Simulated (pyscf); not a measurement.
**Four-centre exchange: `[CH3][Be][CH3]` + `[TeH2]` → `[CH3][Be][TeH]` + `[CH4]`**

Gas phase, singlet surface, charge 0. Bonds broken: Be1–C2, Te10–H11. Bonds formed: Be1–Te10, C2–H11. Single points on ωB97X-D3(BJ)/def2-SVP structures (PySCF, gas phase).

Transition state (Å):

```xyz
12

Be    -0.6916     0.1874     0.4637
C     -2.3598     0.8217     0.4138
C      0.4407    -0.3667    -0.6705
H     -2.8727     0.0674    -0.2100
H     -3.0535     1.1028     1.2215
H     -2.2044     1.7267    -0.2046
H      1.3716     0.2289    -0.6241
H      0.7472    -1.4076    -0.4547
H      0.0857    -0.3403    -1.7159
Te    -0.1452     0.0715     2.9879
H     -1.5015     0.4690     1.7760
H     -0.4375    -1.5539     2.8392
```

One imaginary mode, 892i cm⁻¹; descent along it reached the two sides named, in the forms told below.

```csv
bond,change,reactant side (Å),saddle,product side
Be1–C2,breaks,1.711,1.785,3.2
Te10–H11,breaks,1.655,1.862,3.5
Be1–Te10,forms,2.8,2.585,2.250
C2–H11,forms,3.6,1.648,1.101
```

Electronic energies relative to the separated reactants (kcal/mol):

```csv
level,barrier,reaction energy,reverse barrier
ωB97X-D3(BJ)/def2-TZVP,10.5,-28.5,39.0
PBE/def2-TZVP,6.3,-25.9,32.2
r²SCAN/def2-TZVP,7.0,-27.0,34.0
B3LYP-D3(BJ)/def2-TZVP,10.4,-26.0,36.4
PBE0-D3(BJ)/def2-TZVP,6.6,-27.3,33.9
M06-2X/def2-TZVP,11.8,-26.5,38.3
ωB97M-D3(BJ)/def2-TZVP,13.8,-25.1,38.8
HF/def2-TZVP,31.1,-28.4,59.5
```

With ωB97M-D3(BJ)/def2-TZVP energies and thermal terms (ideal gas, 1 atm, RRHO with modes under 100 cm⁻¹ raised to 100, one conformer, R ln 2 for chiral ones without a mode under 150 cm⁻¹), in kcal/mol:

```csv
T (K),ΔH‡,ΔG‡,ΔH,ΔG
298,13.8,22.9,-22.2,-22.3
600,14.2,32.0,-22.4,-22.4
900,14.9,40.7,-22.8,-22.3
1200,15.6,49.2,-23.1,-22.0
```

On the reactant side the descent ends in an adduct with a Be–Te contact (not fully relaxed), 5.5 kcal/mol under the separated species and 16.0 kcal/mol under the saddle at ωB97X-D3(BJ)/def2-TZVP. What is counted as formed (Be–Te) is already present as a longer contact in the reactant adduct; forming that adduct is a step of its own. At the saddle there is also a short Be–H contact that neither side keeps. One saddle was located; it need not be the lowest between these sides. Elements past Kr carry the def2 core potentials, without spin-orbit coupling.
